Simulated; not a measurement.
Reaction: C2H3Cl (SMILES C=CCl) → C2H3 (SMILES [CH]=C, doublet) + Cl (doublet) (the C-Cl bond breaks)
Each species at its own B3LYP-D3(BJ)/def2-TZVP minimum.

Property: bond dissociation energy (0 K, harmonic B3LYP-D3(BJ) zero-point energies), in kcal/mol. Open shells are spin-unrestricted; no spin-orbit coupling. CBS(X,Y): correlation extrapolated as X^-3, Hartree-Fock from the larger set (Q,5: extrapolated as (X+1)exp(-9√X)). A bracket is a step between two methods taken in the basis named. Functionals run without relativity, which enters their misses. Double hybrids freeze cores in their MP2 part. 'core' is core correlation in cc-pwCVTZ (1s frozen past Ne), 'X2C' scalar relativity in cc-pVTZ-DK, both at CCSD(T). The UHF reference of C2H3 ([CH]=C, doublet) is spin-contaminated (<S^2> up to 0.19 over the pure value in the sets run).

CCSD(T)/CBS(cc-pV(Q+d)Z,cc-pV(5+d)Z) + [CCSDT(Q) - CCSD(T)]/cc-pV(D+d)Z + core + X2C gives 94.8 kcal/mol.

Q: What does PBE/def2-TZVPD give here, and how do the other levels compare?

A: PBE gives 95.9 kcal/mol, 1.1 kcal/mol above it. Differences of the others: r2SCAN/def2-TZVPD -3.6; B3LYP/def2-TZVPD -6.3; wB97M-V/def2-TZVPD 0.3; B2PLYP/def2-TZVPD -3.8; CCSD(T)/CBS(cc-pV(Q+d)Z,cc-pV(5+d)Z) + core + X2C 0.2 kcal/mol. Nearer than PBE: wB97M-V/def2-TZVPD, CCSD(T)/CBS(cc-pV(Q+d)Z,cc-pV(5+d)Z) + core + X2C.
